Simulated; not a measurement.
Compounds of B with 3 ligands, in which CH3 is traded for F. Quantity: electronic atomisation energy to ground-state atoms, in kcal/mol. Each molecule is optimised on its own at B3LYP-D3(BJ)/def2-TZVP. Valence correlation only, unless marked. Open shells are spin-unrestricted. No spin-orbit coupling. Non-relativistic. Basis-set limits of correlation are two-point, X^-3; Hartree-Fock from the larger set. The bracket is a focal-point correction in the basis named. The first level has limits of its own: it lacks core correlation, which all-electron functionals hold.

```tsv
n(F)	species (SMILES)	RI-MP2/CBS(aug-cc-pVTZ,aug-cc-pVQZ)+[CCSD(T)-MP2]/aug-cc-pVTZ	PBE/def2-TZVPD	B3LYP-D3(BJ)/def2-TZVPD (unnamed code + dftd3)
0	CB(C)C	1199.9	1213.2	1206.2
1	CB(C)F	958.5	971.6	961.4
2	CB(F)F	?	?	?
3	FB(F)F	469.6	480.0	464.4
```

Problem. Fit a straight line through the known rows at each level by least squares, predict the withheld row (n(F) = 2), and compare with the run.

Solution. 
- The known rows have mean n(F) = 1.33333 and Σ(n(F) - mean)² = 4.6667.
- RI-MP2/CBS(aug-cc-pVTZ,aug-cc-pVQZ)+[CCSD(T)-MP2]/aug-cc-pVTZ: mean 876.000, Σ(n(F) - mean)(y - mean) = -1136.700, slope -243.577 kcal/mol a step; the line gives 876.000 + (-243.577)×(2 - 1.33333) = 713.6; the run gives 717.3, +3.7 from the line, whose largest residual on the known rows is 1.3.
- PBE/def2-TZVPD: mean 888.267, Σ(n(F) - mean)(y - mean) = -1141.467, slope -244.598 kcal/mol a step; the line gives 888.267 + (-244.598)×(2 - 1.33333) = 725.2; the run gives 729.2, +4.0 from the line, whose largest residual on the known rows is 1.8.
- B3LYP-D3(BJ)/def2-TZVPD: mean 877.333, Σ(n(F) - mean)(y - mean) = -1154.733, slope -247.441 kcal/mol a step; the line gives 877.333 + (-247.441)×(2 - 1.33333) = 712.4; the run gives 716.1, +3.7 from the line, whose largest residual on the known rows is 1.6.
- PBE minus the first level along the series: +13.3, +13.1, +11.9, +10.4 kcal/mol.
